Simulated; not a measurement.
An input meant for LiSi2 (charge 0, doublet; atoms displaced at random, 0.03 Å in each coordinate).

```yaml
crystal:
  periodic: [false, false, false]
  atoms:
    - {symbol: Li, position_ang: [-0.083972, -0.705559, -2.936268]}
    - {symbol: Si, position_ang: [1.860175, -0.469673, 1.654231]}
    - {symbol: Si, position_ang: [-1.785806, 1.189320, 1.311933]}
basis:
  gaussian: {orbitals: STO-3G, fitting: {mean_field: def2-universal-jkfit}}
magnetization: {spin_polarized: true, initial_magnetization: 1}
hamiltonian: {xc: {name: r2SCAN}}
scf: {omitted_lower_state_checks: [starts]}
```

```sh
$ dft run in.yaml --threads 4 --pin off --events-out ev --progress --plain --max-ram 3916MiB
```

It prints (some lines left out):

```
Functional definition: r2SCAN
307 factors; integrals over basis functions are off by at most 7.5e-3 eV
mean field evaluation 1: about -15711.6120 eV, gradient 3.9e1 eV
mean field evaluation 2: about -15738.8296 eV, gradient 2.5e1 eV
mean field evaluation 4: about -15621.5494 eV, gradient 3.2e1 eV
mean field evaluation 8: about -15747.2661 eV, gradient 1.6e1 eV
mean field evaluation 16: about -15760.9919 eV, gradient 6.7e-2 eV
mean field evaluation 32: about -15761.0188 eV, gradient 5.4e-3 eV
mean field -15761.01881531 eV, -579.2067582603 hartree, gradient 7.4e-6 eV, S^2 2.528050; 0 other end points of the search recorded, 0 dependent functions left out
reference -15761.01883096 eV, -579.2067588355 hartree; 16, 15 occupied and 7, 8 virtual orbitals, 307 factors
Total energy: -15761.01883096 eV, -579.2067588355 hartree
Checks for a lower state left out: starts
```

Q: What is wrong with this run?

A: The coordinates are in bohr but typed as ångström. Self-consistency was reached. The result belongs to that input, not to the species as meant. The charge 0 doublet is spin-contaminated (final ⟨S²⟩ up to 2.53, 0.75 for a pure state).

Time and hardware: the calculation behind this (3 atoms in its input) took 2.7 s of wall time on 4 threads of Arm Neoverse V2. The host was shared, so the time is rough. The program was a development build.
